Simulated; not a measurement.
## Surface energy of the (211) face of bcc Ta at several levels of theory

No measured value is used here.

| level (code) | value (J/m²) |
|---|---|
| LDA | 3.04 |
| PBE | 2.69 |
| r²SCAN | (withheld) |

Some entries are withheld; supply them.


- r²SCAN, value (J/m²): 2.93

Density-functional levels without +SOC have no spin–orbit coupling. Computed faces are unreconstructed. Each level is taken at its own relaxed cell. The program's density-functional and Hartree–Fock values are scalar-relativistic unless marked +SOC, with PAW data made under PBE.
